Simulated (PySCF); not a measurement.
Compound: C₅H₇F.
Numbering: `[F:1]/[CH:2]=[CH:3]/[CH:4]1[CH2:5][CH2:6]1` (hydrogens: H7 on C2; H8 on C3; H9 on C4; H10, H11 on C5; H12, H13 on C6)

Method: PBE0-D3(BJ)/def2-SVP geometry optimisation, gas phase (PySCF); density fitting, grid level 1; the optimiser is geomeTRIC in internal coordinates, started from a GFN2-xTB structure with every atom displaced at random (about 0.01 Å).

Step 2: E = -7999.7263 eV
```
atom  x, y, z in Å  |  force x, y, z in eV/Å
F1      3.0323    1.0472    0.3919   -0.079  -0.263  -0.322
C2      1.7300    0.7740    0.2931   -0.453   0.151   0.575
C3      1.2201   -0.3351   -0.2403    0.367  -0.064  -0.240
C4     -0.2119   -0.7277   -0.3323    0.117   0.137   0.024
C5     -1.2935    0.2779   -0.6445    0.010   0.067  -0.041
C6     -1.2301   -0.3419    0.7108   -0.028   0.024   0.037
H7      1.1313    1.5467    0.7885   -0.037   0.045  -0.069
H8      1.9401   -1.0230   -0.6935    0.030  -0.081   0.045
H9     -0.3521   -1.7180   -0.7732    0.015   0.007  -0.012
H10    -0.9715    1.3175   -0.7533   -0.001   0.008  -0.001
H11    -2.0971   -0.0142   -1.3269    0.008  -0.019   0.028
H12    -1.9934   -1.0775    0.9789    0.029  -0.023   0.003
H13    -0.8862    0.2662    1.5528    0.023   0.012  -0.027
```

Step 3: E = -7999.6871 eV
```
atom  x, y, z in Å  |  force x, y, z in eV/Å
F1      2.9769    0.9430    0.4116    0.156   0.768   0.125
C2      1.6556    0.7853    0.3084    0.678  -0.907   0.036
C3      1.2315   -0.3378   -0.2660   -0.824   0.283   0.035
C4     -0.1976   -0.7195   -0.3462   -0.065  -0.221  -0.205
C5     -1.2873    0.2814   -0.6495    0.076   0.041  -0.001
C6     -1.1956   -0.3231    0.7121   -0.021  -0.052  -0.031
H7      1.0550    1.5537    0.8073    0.136   0.027  -0.092
H8      1.9774   -1.0101   -0.7048   -0.039   0.081   0.142
H9     -0.3444   -1.7127   -0.7786   -0.069  -0.016  -0.006
H10    -0.9712    1.3208   -0.7756    0.003   0.012  -0.010
H11    -2.1029   -0.0221   -1.3100   -0.030  -0.016  -0.006
H12    -1.9474   -1.0602    1.0045   -0.017  -0.013   0.017
H13    -0.8321    0.2935    1.5389    0.015   0.012  -0.004
```

Step 4: E = -7999.7474 eV
```
atom  x, y, z in Å  |  force x, y, z in eV/Å
F1      2.9955    1.0195    0.4060   -0.048   0.075  -0.111
C2      1.6883    0.7670    0.3111    0.118  -0.185   0.215
C3      1.2256   -0.3448   -0.2564   -0.065   0.140  -0.028
C4     -0.2054   -0.7250   -0.3440    0.000  -0.072  -0.071
C5     -1.2883    0.2823   -0.6491    0.048   0.045  -0.001
C6     -1.2062   -0.3281    0.7107   -0.039  -0.023  -0.008
H7      1.0790    1.5350    0.7989    0.014   0.026  -0.044
H8      1.9600   -1.0248   -0.6990   -0.004  -0.002   0.052
H9     -0.3552   -1.7162   -0.7801   -0.020   0.001  -0.001
H10    -0.9665    1.3208   -0.7701   -0.002   0.003  -0.003
H11    -2.1029   -0.0152   -1.3147   -0.008  -0.013   0.005
H12    -1.9626   -1.0632    0.9979   -0.004   0.000   0.007
H13    -0.8434    0.2849    1.5408    0.010   0.006  -0.011
```

Step 5: E = -7999.7509 eV
```
atom  x, y, z in Å  |  force x, y, z in eV/Å
F1      3.0200    1.0126    0.3403    0.030   0.076   0.062
C2      1.7089    0.7694    0.3324   -0.058  -0.076  -0.058
C3      1.2171   -0.3293   -0.2347   -0.061  -0.096  -0.057
C4     -0.2093   -0.7251   -0.3379    0.042   0.037   0.055
C5     -1.2931    0.2782   -0.6519    0.009   0.030   0.007
C6     -1.2251   -0.3380    0.7063   -0.026   0.012   0.000
H7      1.1288    1.5574    0.8238    0.023   0.005   0.005
H8      1.9485   -1.0106   -0.6789    0.030   0.007  -0.017
H9     -0.3486   -1.7154   -0.7797    0.008   0.007   0.003
H10    -0.9758    1.3189   -0.7655   -0.003  -0.001   0.002
H11    -2.0989   -0.0222   -1.3270    0.002  -0.009   0.002
H12    -1.9803   -1.0784    0.9833   -0.003   0.006   0.000
H13    -0.8743    0.2748    1.5416    0.007   0.002  -0.004
```

**Question.** Estimate the geometry and energy of step 6. (The exact step hangs on the optimiser's Hessian estimate; all steps are aligned on step 5, rigid shifts and turns removed.)

**Answer.** E = -7999.7530 eV, largest force 0.070 eV/Å
```
atom  x, y, z in Å  |  force x, y, z in eV/Å
F1      2.9879    1.0491    0.3550    0.023  -0.010   0.028
C2      1.6872    0.7562    0.3299    0.042   0.035  -0.043
C3      1.2231   -0.3494   -0.2467   -0.023   0.019   0.036
C4     -0.2064   -0.7324   -0.3396   -0.003  -0.038   0.007
C5     -1.2788    0.2847   -0.6493   -0.011  -0.006  -0.009
C6     -1.2122   -0.3303    0.7093   -0.004  -0.001  -0.010
H7      1.0805    1.5264    0.8172   -0.003  -0.010   0.007
H8      1.9608   -1.0243   -0.6915   -0.013   0.016  -0.017
H9     -0.3594   -1.7213   -0.7797   -0.006  -0.002   0.001
H10    -0.9493    1.3212   -0.7663    0.002  -0.002  -0.002
H11    -2.0919   -0.0074   -1.3194   -0.002  -0.002   0.001
H12    -1.9753   -1.0603    0.9923   -0.005   0.006  -0.002
H13    -0.8484    0.2800    1.5409    0.002  -0.006   0.002
```

The energy changes by -0.0020 eV. The first-order estimate −F·Δx gives -0.0064 eV and the mean of the old and new forces, exact on a quadratic surface, -0.0019 eV. The step makes an angle of 74° with the force vector and moves no atom by more than 0.058 Å.

What follows is the cost of the whole optimisation. Hardware: Arm Neoverse V1, one thread, shared host. Cost: 48 s of wall time, 0.52 GiB resident at most.
